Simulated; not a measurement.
**Nudged elastic band run: CH6Al**

Input file:

```yaml
crystal:
  periodic: [false, false, false]
  atoms:
    - { symbol: Al, position_ang: [0.008721, -0.001325, -0.729423] }
    - { symbol: H, position_ang: [0.004331, -0.001188, 0.870003] }
    - { symbol: H, position_ang: [1.394781, -0.001453, -1.529081] }
    - { symbol: H, position_ang: [-1.372242, -0.001495, -1.537735] }
    - { symbol: C, position_ang: [-0.007261, 0.001144, 4.301787] }
    - { symbol: H, position_ang: [-0.594722, -0.91353, 4.338024] }
    - { symbol: H, position_ang: [1.071623, -0.049247, 4.172628] }
    - { symbol: H, position_ang: [-0.505131, 0.966994, 4.355295] }
magnetization:
  spin_polarized: true
  initial_magnetization: 1
basis:
  gaussian: { orbitals: def2-mTZVP }
hamiltonian:
  xc: pbe
neb:
  order_check: false
  images: 5
  f_tol: 0.03
  max_iterations: 60
  spring: 50.0
  final_atoms:
    - { symbol: Al, position_ang: [-0.01487555, 0.0057153, -1.03867311] }
    - { symbol: H, position_ang: [-0.02491583, 0.00794994, 2.70869228] }
    - { symbol: H, position_ang: [1.39437923, -0.0048066, -1.83476283] }
    - { symbol: H, position_ang: [-1.37621948, -0.0068898, -1.91413238] }
    - { symbol: C, position_ang: [-0.00056811, 0.0011472, 3.80598889] }
    - { symbol: H, position_ang: [-0.55204521, -0.87076113, 4.17857256] }
    - { symbol: H, position_ang: [1.04027305, -0.05064405, 4.1481885] }
    - { symbol: H, position_ang: [-0.46592809, 0.91818913, 4.1876241] }
  initial_path:
    images:
      - { positions_ang: [[0.008721, -0.001325, -0.729423], [0.004331, -0.001188, 0.870003], [1.394781, -0.001453, -1.529081], [-1.372242, -0.001495, -1.537735], [-0.007261, 0.001144, 4.301787], [-0.594722, -0.91353, 4.338024], [1.071623, -0.049247, 4.172628], [-0.505131, 0.966994, 4.355295]] }
      - { positions_ang: [[0.00534906, -0.00081245, -0.48628189], [0.00289512, -0.00079319, 1.18333525], [1.37951854, -0.0008671, -1.27973999], [-1.36582985, -0.00089433, -1.28480363], [-0.00446463, 0.00070533, 3.9411911], [-0.58444208, -0.90259192, 4.08896164], [1.06328802, -0.04937038, 3.97831012], [-0.49621419, 0.95452405, 4.1005254]] }
      - { positions_ang: [[0.00197713, -0.00029989, -0.24314079], [0.00145924, -0.00039837, 1.4966675], [1.36425609, -0.00028121, -1.03039898], [-1.35941769, -0.00029367, -1.03187227], [-0.00166825, 0.00026667, 3.58059521], [-0.57416216, -0.89165385, 3.83989929], [1.05495303, -0.04949377, 3.78399224], [-0.48729737, 0.94205409, 3.8457558]] }
      - { positions_ang: [[-0.00139481, 0.00021266, 3.2e-07], [2.336e-05, -3.56e-06, 1.80999975], [1.34899363, 0.00030469, -0.78105797], [-1.35300554, 0.000307, -0.7789409], [0.00112812, -0.000172, 3.21999931], [-0.56388225, -0.88071577, 3.59083693], [1.04661805, -0.04961715, 3.58967436], [-0.47838056, 0.92958414, 3.5909862]] }
      - { positions_ang: [[-0.00588839, 0.00204688, -0.34622416], [-0.0082897, 0.00264761, 2.10956393], [1.36412216, -0.00139907, -1.13229292], [-1.36074352, -0.00209194, -1.15733806], [0.00056271, 0.00026773, 3.41532917], [-0.55993657, -0.87739756, 3.78674881], [1.04450305, -0.04995945, 3.77584574], [-0.47422974, 0.9257858, 3.7898655]] }
      - { positions_ang: [[-0.01038197, 0.00388109, -0.69244864], [-0.01660277, 0.00529878, 2.4091281], [1.37925069, -0.00310284, -1.48352788], [-1.3684815, -0.00449087, -1.53573522], [-2.7e-06, 0.00070747, 3.61065903], [-0.55599089, -0.87407934, 3.98266068], [1.04238805, -0.05030175, 3.96201712], [-0.47007891, 0.92198747, 3.9887448]] }
      - { positions_ang: [[-0.01487555, 0.0057153, -1.03867311], [-0.02491583, 0.00794994, 2.70869228], [1.39437923, -0.0048066, -1.83476283], [-1.37621948, -0.0068898, -1.91413238], [-0.00056811, 0.0011472, 3.80598889], [-0.55204521, -0.87076113, 4.17857256], [1.04027305, -0.05064405, 4.1481885], [-0.46592809, 0.91818913, 4.1876241]] }
```

Run as:

```bash
$ dft run input.yaml --threads 1 --pin off --max-ram 2048MiB --backend cpu --events-out ev --progress --plain --runs-dir out
```

Output, in part (warnings, iteration lines):

```
NEB end point (image 0): max|allowed force component| = 2.245e-2 eV/Å (the criterion of neb.relax_end_points is 1.000e-2)
NEB end point (image 6): max|allowed force component| = 9.669e-4 eV/Å (the criterion of neb.relax_end_points is 1.000e-2)
NEB iter   1: max|band force component| = 3.009e0 eV/Å  barrier→ = 0.1772 eV  barrier← = 1.4213 eV  Δτ_max = 0.1999 Å  (213 SCF iters)
NEB iter   2: max|band force component| = 1.861e0 eV/Å  barrier→ = 0.0635 eV  barrier← = 1.3076 eV  Δτ_max = 0.0971 Å  (145 SCF iters)
NEB iter   3: max|band force component| = 1.159e0 eV/Å  barrier→ = 0.0298 eV  barrier← = 1.2739 eV  Δτ_max = 0.1934 Å  (141 SCF iters)
NEB iter   4: max|band force component| = 2.686e0 eV/Å  barrier→ = 0.5502 eV  barrier← = 1.7943 eV  Δτ_max = 0.1004 Å  (154 SCF iters)
NEB iter   5: max|band force component| = 8.025e-1 eV/Å  barrier→ = 0.0567 eV  barrier← = 1.3008 eV  Δτ_max = 0.0767 Å  (143 SCF iters)
NEB iter   6: max|band force component| = 2.836e-1 eV/Å  barrier→ = 0.0233 eV  barrier← = 1.2673 eV  CI = image 2  Δτ_max = 0.1932 Å  (142 SCF iters)
NEB iter   7: max|band force component| = 7.249e-1 eV/Å  barrier→ = 0.0939 eV  barrier← = 1.3380 eV  CI = image 2  Δτ_max = 0.1004 Å  (142 SCF iters)
NEB iter   8: max|band force component| = 5.008e-1 eV/Å  barrier→ = 0.0825 eV  barrier← = 1.3266 eV  CI = image 2  Δτ_max = 0.2000 Å  (131 SCF iters)
NEB iter   9: max|band force component| = 1.270e1 eV/Å  barrier→ = 0.6385 eV  barrier← = 1.8826 eV  CI = image 1  Δτ_max = 0.1002 Å  (153 SCF iters)
NEB iter  10: max|band force component| = 2.885e0 eV/Å  barrier→ = 0.0909 eV  barrier← = 1.3350 eV  CI = image 1  Δτ_max = 0.2000 Å  (135 SCF iters)
NEB iter  11: max|band force component| = 6.453e0 eV/Å  barrier→ = 0.0682 eV  barrier← = 1.3123 eV  CI = image 1  Δτ_max = 0.1001 Å  (143 SCF iters)
NEB iter  12: max|band force component| = 7.278e0 eV/Å  barrier→ = 0.0241 eV  barrier← = 1.2682 eV  CI = image 1  Δτ_max = 0.1997 Å  (142 SCF iters)
NEB iter  13: max|band force component| = 1.715e1 eV/Å  barrier→ = 0.2800 eV  barrier← = 1.5241 eV  CI = image 3  Δτ_max = 0.1981 Å  (143 SCF iters)
NEB iter  14: max|band force component| = 9.745e0 eV/Å  barrier→ = 0.2868 eV  barrier← = 1.5309 eV  CI = image 3  Δτ_max = 0.1840 Å  (146 SCF iters)
NEB iter  15: max|band force component| = 3.497e0 eV/Å  barrier→ = 0.2913 eV  barrier← = 1.5354 eV  CI = image 1  Δτ_max = 0.2000 Å  (146 SCF iters)
NEB iter  16: max|band force component| = 4.859e0 eV/Å  barrier→ = 1.0496 eV  barrier← = 2.2937 eV  CI = image 2  Δτ_max = 0.1003 Å  (147 SCF iters)
NEB iter  17: max|band force component| = 4.566e0 eV/Å  barrier→ = 0.8556 eV  barrier← = 2.0997 eV  CI = image 2  Δτ_max = 0.2000 Å  (144 SCF iters)
NEB iter  18: max|band force component| = 3.291e0 eV/Å  barrier→ = 0.4821 eV  barrier← = 1.7262 eV  CI = image 2  Δτ_max = 0.2000 Å  (144 SCF iters)
NEB iter  19: max|band force component| = 2.531e0 eV/Å  barrier→ = 0.2752 eV  barrier← = 1.5193 eV  CI = image 2  Δτ_max = 0.1817 Å  (145 SCF iters)
NEB iter  20: max|band force component| = 1.215e0 eV/Å  barrier→ = 0.0697 eV  barrier← = 1.3138 eV  CI = image 2  Δτ_max = 0.1948 Å  (141 SCF iters)
NEB iter  21: max|band force component| = 1.791e1 eV/Å  barrier→ = 0.1670 eV  barrier← = 1.4111 eV  CI = image 4  Δτ_max = 0.2000 Å  (145 SCF iters)
NEB iter  22: max|band force component| = 1.178e1 eV/Å  barrier→ = 0.3238 eV  barrier← = 1.5679 eV  CI = image 1  Δτ_max = 0.1968 Å  (143 SCF iters)
NEB iter  23: max|band force component| = 6.592e0 eV/Å  barrier→ = 0.9055 eV  barrier← = 2.1496 eV  CI = image 3  Δτ_max = 0.1997 Å  (142 SCF iters)
NEB iter  24: max|band force component| = 4.041e0 eV/Å  barrier→ = 0.1349 eV  barrier← = 1.3790 eV  CI = image 1  Δτ_max = 0.2000 Å  (155 SCF iters)
NEB iter  25: max|band force component| = 1.323e1 eV/Å  barrier→ = 0.0802 eV  barrier← = 1.3243 eV  CI = image 3  Δτ_max = 0.2000 Å  (148 SCF iters)
NEB iter  26: max|band force component| = 2.862e0 eV/Å  barrier→ = 0.4655 eV  barrier← = 1.7096 eV  CI = image 2  Δτ_max = 0.1974 Å  (147 SCF iters)
NEB iter  27: max|band force component| = 9.433e0 eV/Å  barrier→ = 0.0636 eV  barrier← = 1.3077 eV  CI = image 3  Δτ_max = 0.1964 Å  (143 SCF iters)
NEB iter  28: max|band force component| = 3.060e0 eV/Å  barrier→ = 0.1876 eV  barrier← = 1.4317 eV  CI = image 1  Δτ_max = 0.2000 Å  (153 SCF iters)
NEB iter  29: max|band force component| = 9.891e-1 eV/Å  barrier→ = 0.0541 eV  barrier← = 1.2982 eV  CI = image 1  Δτ_max = 0.1993 Å  (140 SCF iters)
NEB iter  30: max|band force component| = 1.740e1 eV/Å  barrier→ = 0.0854 eV  barrier← = 1.3295 eV  CI = image 3  Δτ_max = 0.1967 Å  (148 SCF iters)
NEB iter  31: max|band force component| = 8.953e0 eV/Å  barrier→ = 0.0785 eV  barrier← = 1.3226 eV  CI = image 3  Δτ_max = 0.1945 Å  (142 SCF iters)
NEB iter  32: max|band force component| = 9.878e0 eV/Å  barrier→ = 0.3007 eV  barrier← = 1.5448 eV  CI = image 1  Δτ_max = 0.1878 Å  (148 SCF iters)
NEB iter  33: max|band force component| = 1.328e1 eV/Å  barrier→ = 0.0679 eV  barrier← = 1.3120 eV  CI = image 3  Δτ_max = 0.1797 Å  (143 SCF iters)
NEB iter  34: max|band force component| = 1.071e1 eV/Å  barrier→ = 0.0422 eV  barrier← = 1.2863 eV  CI = image 2  Δτ_max = 0.2000 Å  (143 SCF iters)
NEB iter  35: max|band force component| = 1.612e1 eV/Å  barrier→ = 1.6316 eV  barrier← = 2.8757 eV  CI = image 1  Δτ_max = 0.2000 Å  (144 SCF iters)
NEB iter  36: max|band force component| = 6.641e0 eV/Å  barrier→ = 1.0403 eV  barrier← = 2.2844 eV  CI = image 1  Δτ_max = 0.1995 Å  (145 SCF iters)
NEB iter  37: max|band force component| = 5.137e0 eV/Å  barrier→ = 0.5551 eV  barrier← = 1.7992 eV  CI = image 1  Δτ_max = 0.1959 Å  (139 SCF iters)
NEB iter  38: max|band force component| = 2.989e0 eV/Å  barrier→ = 0.1985 eV  barrier← = 1.4426 eV  CI = image 1  Δτ_max = 0.1934 Å  (145 SCF iters)
NEB iter  39: max|band force component| = 1.359e0 eV/Å  barrier→ = 0.0201 eV  barrier← = 1.2642 eV  CI = image 1  Δτ_max = 0.1857 Å  (144 SCF iters)
NEB iter  40: max|band force component| = 2.353e1 eV/Å  barrier→ = 0.2251 eV  barrier← = 1.4692 eV  CI = image 2  Δτ_max = 0.1997 Å  (146 SCF iters)
NEB iter  41: max|band force component| = 2.019e1 eV/Å  barrier→ = 0.1957 eV  barrier← = 1.4398 eV  CI = image 2  Δτ_max = 0.2000 Å  (140 SCF iters)
NEB iter  42: max|band force component| = 8.317e0 eV/Å  barrier→ = 0.1713 eV  barrier← = 1.4154 eV  CI = image 2  Δτ_max = 0.2000 Å  (139 SCF iters)
NEB iter  43: max|band force component| = 6.811e-1 eV/Å  barrier→ = 0.1227 eV  barrier← = 1.3668 eV  CI = image 2  Δτ_max = 0.2000 Å  (139 SCF iters)
NEB iter  44: max|band force component| = 7.149e0 eV/Å  barrier→ = 0.5417 eV  barrier← = 1.7858 eV  CI = image 1  Δτ_max = 0.1012 Å  (145 SCF iters)
NEB iter  45: max|band force component| = 3.839e0 eV/Å  barrier→ = 0.4355 eV  barrier← = 1.6796 eV  CI = image 1  Δτ_max = 0.1995 Å  (143 SCF iters)
NEB iter  46: max|band force component| = 2.571e0 eV/Å  barrier→ = 0.2866 eV  barrier← = 1.5307 eV  CI = image 1  Δτ_max = 0.2000 Å  (142 SCF iters)
NEB iter  47: max|band force component| = 1.537e0 eV/Å  barrier→ = 0.1941 eV  barrier← = 1.4382 eV  CI = image 1  Δτ_max = 0.2000 Å  (146 SCF iters)
NEB iter  48: max|band force component| = 1.096e0 eV/Å  barrier→ = 0.1738 eV  barrier← = 1.4179 eV  CI = image 1  Δτ_max = 0.2000 Å  (137 SCF iters)
NEB iter  49: max|band force component| = 1.024e0 eV/Å  barrier→ = 0.1312 eV  barrier← = 1.3753 eV  CI = image 1  Δτ_max = 0.1993 Å  (142 SCF iters)
NEB iter  50: max|band force component| = 2.086e1 eV/Å  barrier→ = 0.3318 eV  barrier← = 1.5759 eV  CI = image 2  Δτ_max = 0.1067 Å  (147 SCF iters)
NEB iter  51: max|band force component| = 1.628e1 eV/Å  barrier→ = 0.0803 eV  barrier← = 1.3244 eV  CI = image 2  Δτ_max = 0.2000 Å  (143 SCF iters)
NEB iter  52: max|band force component| = 3.981e0 eV/Å  barrier→ = 0.0330 eV  barrier← = 1.2771 eV  CI = image 2  Δτ_max = 0.2000 Å  (147 SCF iters)
NEB iter  53: max|band force component| = 1.605e1 eV/Å  barrier→ = 0.3677 eV  barrier← = 1.6118 eV  CI = image 1  Δτ_max = 0.2000 Å  (144 SCF iters)
NEB iter  54: max|band force component| = 1.880e1 eV/Å  barrier→ = 3.4170 eV  barrier← = 4.6611 eV  CI = image 2  Δτ_max = 0.0987 Å  (145 SCF iters)
NEB iter  55: max|band force component| = 8.961e0 eV/Å  barrier→ = 1.3843 eV  barrier← = 2.6283 eV  CI = image 2  Δτ_max = 0.2000 Å  (141 SCF iters)
NEB iter  56: max|band force component| = 7.555e0 eV/Å  barrier→ = 1.0029 eV  barrier← = 2.2470 eV  CI = image 2  Δτ_max = 0.2000 Å  (140 SCF iters)
NEB iter  57: max|band force component| = 6.045e0 eV/Å  barrier→ = 0.7241 eV  barrier← = 1.9682 eV  CI = image 2  Δτ_max = 0.2000 Å  (148 SCF iters)
NEB iter  58: max|band force component| = 4.347e0 eV/Å  barrier→ = 0.4894 eV  barrier← = 1.7335 eV  CI = image 2  Δτ_max = 0.1998 Å  (143 SCF iters)
NEB iter  59: max|band force component| = 5.555e0 eV/Å  barrier→ = 0.4792 eV  barrier← = 1.7233 eV  CI = image 1  Δτ_max = 0.0995 Å  (147 SCF iters)
NEB iter  60: max|band force component| = 4.543e0 eV/Å  barrier→ = 0.3923 eV  barrier← = 1.6364 eV  CI = image 1  Δτ_max = 0.1938 Å  (145 SCF iters)
Error: NEB band did not converge after 60 iterations: max|band force component| = 4.54e0 eV/Å (threshold 3.0e-2); raise `neb.max_iterations` in a new run, which can start from the last band evaluated (`neb.initial_path`, with `crystal.atoms` and `neb.final_atoms` set to its first and last images), …
```

It did not converge within its limit. The band didn't meet its force threshold, so its energies are provisional: the largest band force was still 4.54 eV/Å, and over the last iterations the top moved between 0.39 and 0.49 eV.

Final band (atoms are numbered from 1 in the order of the input):

| image | path coordinate (Å) | energy (eV) | Al1–H2 (Å) | H2–C5 (Å) |
| --- | --- | --- | --- | --- |
| 0 | 0.00 | 0.00 | 1.60 | 3.43 |
| 1 | 1.10 | 0.39 | 1.62 | 2.83 |
| 2 | 2.27 | 0.26 | 1.67 | 1.95 |
| 3 | 3.31 | -1.25 | 2.81 | 1.10 |
| 4 | 4.35 | -1.25 | 3.64 | 1.10 |
| 5 | 5.38 | -1.25 | 3.63 | 1.10 |
| 6 | 6.42 | -1.24 | 3.75 | 1.10 |

Run time: 4.5 min on 1 thread of Intel(R) Xeon(R) 6975P-C (Granite Rapids) (shared host), peak memory 0.15 GiB.
